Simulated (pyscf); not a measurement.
## Elimination: F–C(F)(F)–O–SiH₃ (SMILES FC(F)(F)O[SiH3]) → O=C(F)–F (SMILES O=C(F)F) + F–SiH₃ (SMILES F[SiH3])

Gas phase, singlet surface, charge 0. Bonds broken: C2–F4, O5–Si6. Bonds formed: F4–Si6. Structures and frequencies: ωB97X-D3(BJ)/def2-SVP in PySCF.

Transition state (Å):

```xyz
9

F      0.7334     1.8191     0.0036
C      0.3773     0.5959     0.3137
F      0.8924    -0.2383    -0.5601
F     -1.2118     0.5815    -0.1171
O      0.2251     0.2606     1.5044
Si    -1.7349    -0.1157     1.5718
H     -3.1243     0.1569     1.0940
H     -1.5299    -1.5802     1.5219
H     -1.7066     0.5048     2.9199
```

One imaginary mode, 438i cm⁻¹; descent along it reached the two sides named.

| bond | change | reactant side (Å) | saddle | product side |
|---|---|---|---|---|
| C2–F4 | breaks | 1.350 | 1.647 | 2.569 |
| O5–Si6 | breaks | 1.705 | 1.997 | 3.2 |
| F4–Si6 | forms | 2.9 | 1.901 | 1.642 |

Electronic energies relative to the reactant's lowest minimum found (kcal/mol):

```json
[
 {"level": "ωB97X-D3(BJ)/def2-TZVP", "barrier": "33.6", "reaction energy": "+1.3"},
 {"level": "PBE/def2-TZVP", "barrier": "27.1", "reaction energy": "-4.0"},
 {"level": "r²SCAN/def2-TZVP", "barrier": "30.3", "reaction energy": "+0.5"},
 {"level": "B3LYP-D3(BJ)/def2-TZVP", "barrier": "32.3", "reaction energy": "-2.6"},
 {"level": "PBE0-D3(BJ)/def2-TZVP", "barrier": "32.7", "reaction energy": "+1.9"},
 {"level": "M06-2X/def2-TZVP", "barrier": "36.1", "reaction energy": "+3.5"},
 {"level": "ωB97M-D3(BJ)/def2-TZVP", "barrier": "32.2", "reaction energy": "-0.5"},
 {"level": "HF/def2-TZVP", "barrier": "46.0", "reaction energy": "-1.3"}
]
```

With ωB97M-D3(BJ)/def2-TZVP energies and thermal terms (ideal gas, 1 atm, RRHO with modes under 100 cm⁻¹ raised to 100, one conformer, R ln 2 for rigid chiral ones), in kcal/mol:

```
T (K)   ΔH‡   ΔG‡    ΔH     ΔG
-----  ----  ----  ----  -----
298    31.1  31.7  -2.0  -13.2
600    30.8  32.5  -2.9  -24.3
900    30.3  33.5  -4.0  -34.8
1200   29.7  34.6  -5.2  -44.9
```

One saddle was located; it need not be the lowest between these sides.
